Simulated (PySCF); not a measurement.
Molecule: SMILES [C-]#[N+]S, CHNS.

Structure with atom numbers: `[C-:1]#[N+:2][SH:3]`; H(Xn) means a hydrogen on atom n.

Spin–spin couplings on one PBE0-D3(BJ)/def2-SVP geometry, PySCF 2.14.0 with density-fitted response routines, gas phase, non-relativistic, equivalent pairs averaged; isotopes 33S, 1H, 13C, 15N; basis pcJ-1.

Question: How do the couplings (Hz) change with the functional? Times are CPU seconds on shared hosts with different chips, so compare them loosely.

Answer: 
```
functional  functions  1J(S3,H(S3))  1J(C1,N2)  1J(N2,S3)  2J(C1,S3)  2J(N2,H(S3))  3J(C1,H(S3))  core-s
        HF         95          47.8      -28.6       22.9      -11.4           3.5           5.1     2.2
       LDA         95          15.2       15.8       25.8      -17.6          -1.0           0.3     3.3
       PBE         95          14.2       12.6       25.6      -17.3          -1.2           1.5     5.1
       KT2         95          24.0       19.6       24.1      -17.3          -0.4           0.9     5.4
     B3LYP         95          22.2        3.9       24.4      -15.9          -1.2           2.1     2.8
      PBE0         95          21.1        5.6       23.9      -15.6          -0.8           1.8     5.1
     B97-2         95          28.4        2.8       21.9      -15.0          -0.1           3.9     4.8
 BHandHLYP         95          31.2       -7.0       23.1      -14.1          -0.8           2.8     5.4
 CAM-B3LYP         95          21.2        1.3       23.8      -14.7          -1.2           1.6     6.2
```

Hardware used for the timed runs behind this: one thread of Arm Neoverse N1 or Arm Neoverse V1. The machines were shared with other jobs.
